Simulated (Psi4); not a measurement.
# P2H2 (phosphanylidenephosphane) at BP86/6-31G(d) (spherical functions, sweep point 4)

Aim: the vertical ionisation energy of P2H2 (phosphanylidenephosphane) at BP86/6-31G* (spherical functions, sweep point 4), from 2 runs. 

The results are computed with Psi4 1.11.

## (1) Starting point

P2H2: 4 atoms, total charge 0, spin state singlet. SMILES: `[H]/P=P/[H]`. The shape is that of a GFN2-xTB optimisation.

Bond lengths: P1–P2 2.016 Å, P1–H3 1.403 Å, P2–H4 1.403 Å. Angles: P1–P2–H4 94.8°, P2–P1–H3 94.8°.

## (2) A single-point energy at BP86/6-31G(d) (spherical functions, sweep point 4)

File job.in:

```
memory 1600 mb

molecule system {
  P     -0.024370    -1.003630     0.088350
  P      0.024420     1.003540    -0.088260
  H      1.037260    -1.067570     1.003320
  H     -1.037310     1.067660    -1.003410
  symmetry c1
}

set {
  basis 6-31G*
  puream true
  scf_type pk
  dft_radial_points 99
  dft_spherical_points 590
}

E = energy('bp86')
```

Launch:

```
$ psi4 job.in job.out -n 1
```

job.out:

```text
[...]
  Running in c1 symmetry.
[...]
  Nuclear repulsion =   76.759456495580409
[...]
  Multiplicity = 1
[...]
  Nalpha       = 16
  Nbeta        = 16
[...]
    Number of basis functions: 40
[...]
   @RKS iter   1:  -683.83821745923581   -1.36591e-01   7.21074e-03 DIIS/ADIIS
[...]
   @RKS iter   8:  -683.90831054705109   -5.58884e-10   1.69022e-07 DIIS
[...]
    Orbital Energies [Eh]
    ---------------------
    Doubly Occupied:
       1A    -76.368568     2A    -76.368512     3A     -6.330128
       4A     -6.330046     5A     -4.548039     6A     -4.547990
       7A     -4.546491     8A     -4.546035     9A     -4.543240
      10A     -4.542719    11A     -0.642091    12A     -0.505256
      13A     -0.332215    14A     -0.330351    15A     -0.258398
      16A     -0.233942
[...]
  @RKS Final Energy:  -683.90831054705109
   => Energetics <=
    Nuclear Repulsion Energy =             76.7594564955804088
    One-Electron Energy =               -1097.8124425222197260
    Two-Electron Energy =                 384.4221474150049858
    DFT Exchange-Correlation Energy =     -47.2774719354167345
    Empirical Dispersion Energy =           0.0000000000000000
    VV10 Nonlocal Energy =                  0.0000000000000000
    Total Energy =                       -683.9083105470510873
[...]
 Multipole Moments:
 ------------------------------------------------------------------------------------
     Multipole            Electronic (a.u.)      Nuclear  (a.u.)        Total (a.u.)
 ------------------------------------------------------------------------------------
 L = 1.  Multiply by 2.5417464519 to convert [e a0] to [Debye]
 Dipole X            :          0.0001545           -0.0000937            0.0000608
 Dipole Y            :         -0.0002009            0.0001686           -0.0000323
 Dipole Z            :          0.0002246           -0.0001686            0.0000560
 Magnitude           :                                                    0.0000887
[...]
```

It took 2.6 s on 1 thread of Intel Xeon 6975P-C (Granite Rapids), shared host; peak memory 0.45 GiB.

## (3) The doublet cation, same level

File h2p2.inp:

```
memory 1600 mb

molecule system {
  1 2
  P     -0.024370    -1.003630     0.088350
  P      0.024420     1.003540    -0.088260
  H      1.037260    -1.067570     1.003320
  H     -1.037310     1.067660    -1.003410
  symmetry c1
}

set globals {
  basis 6-31G*
  reference uks
  puream true
  scf_type pk
  dft_radial_points 99
  dft_spherical_points 590
  maxiter 150
}

energy("bp86")
```

Launch:

```
$ psi4 -i h2p2.inp -o h2p2.out -n 1
```

h2p2.out:

```text
[...]
  Running in c1 symmetry.
[...]
  Nuclear repulsion =   76.759456495580409
[...]
  Multiplicity = 2
[...]
  Nalpha       = 16
  Nbeta        = 15
[...]
    Number of basis functions: 40
[...]
   @UKS iter   1:  -683.53038508793497    1.71241e-01   4.51418e-03 DIIS/ADIIS
[...]
   @UKS iter   8:  -683.55319325171922   -4.27726e-08   6.40870e-07 DIIS
[...]
   @S^2 Observed:                7.536587672E-01
[...]
    Orbital Energies [Eh]
    ---------------------
    Alpha Occupied:
       1A    -76.657716     2A    -76.657661     3A     -6.616703
       4A     -6.616622     5A     -4.836051     6A     -4.835211
       7A     -4.832919     8A     -4.832867     9A     -4.830483
      10A     -4.830346    11A     -0.909986    12A     -0.770774
      13A     -0.601842    14A     -0.589553    15A     -0.516191
      16A     -0.509071
    Alpha Virtual:
      17A     -0.391497    18A     -0.255980    19A     -0.231670
      20A     -0.185140    21A     -0.035675    22A     -0.002135
      23A      0.026025    24A      0.048962    25A      0.057391
[...]
  @UKS Final Energy:  -683.55319325171922
   => Energetics <=
    Nuclear Repulsion Energy =             76.7594564955804088
    One-Electron Energy =               -1088.9810703012831254
    Two-Electron Energy =                 375.6406201222428081
    DFT Exchange-Correlation Energy =     -46.9721995682593274
    Empirical Dispersion Energy =           0.0000000000000000
    VV10 Nonlocal Energy =                  0.0000000000000000
    Total Energy =                       -683.5531932517192217
[...]
 Multipole Moments:
 ------------------------------------------------------------------------------------
     Multipole            Electronic (a.u.)      Nuclear  (a.u.)        Total (a.u.)
 ------------------------------------------------------------------------------------
 L = 1.  Multiply by 2.5417464519 to convert [e a0] to [Debye]
 Dipole X            :          0.0001112           -0.0000937            0.0000175
 Dipole Y            :         -0.0001238            0.0001686            0.0000448
 Dipole Z            :          0.0001177           -0.0001686           -0.0000509
 Magnitude           :                                                    0.0000701
[...]
```

Wall time 3.6 s (1 thread of Intel Xeon 6975P-C (Granite Rapids), shared host); peak memory 0.45 GiB.

## (4) What came out

At BP86/6-31G* (spherical functions, sweep point 4):

| quantity | value |
| --- | --- |
| singlet P2H2: total energy | -683.90831 Eh |
| singlet P2H2: dipole moment | 0.00 D |
| singlet P2H2: HOMO energy | -6.37 eV |
| singlet P2H2: LUMO energy | -3.74 eV |
| singlet P2H2: HOMO–LUMO gap | 2.62 eV |
| doublet cation: total energy | -683.55319 Eh |
| doublet cation: HOMO energy (highest over α and β) | -13.69 eV |
| doublet cation: LUMO energy (lowest over α and β) | -12.94 eV |
| doublet cation: ⟨S²⟩ | 0.754 |
| vertical ionisation energy (to the doublet cation) | 9.663 eV |

What this shows: The vertical ionisation energy comes to 9.66 eV (932 kJ/mol). The negative HOMO energy of the first species, 6.37 eV, lies 3.30 eV below that difference.
